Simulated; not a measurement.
bcc Mo, treated with PBE (PAW).

Numerical settings: plane-wave cutoff 500 eV, 22×22×1 k mesh (along the axes of the cell as run), Fermi–Dirac smearing 0.1 eV, scalar-relativistic PAW data made under PBE.

**Question.** Predict the surface energy of the (110) face and work function of the (110) face.

**Answer.** 
* **surface energy of the (110) face**: 2.82 J/m²
* **work function of the (110) face**: 4.54 eV

The slab of 6 atoms is relaxed and unreconstructed.

Computed values are for the static lattice.
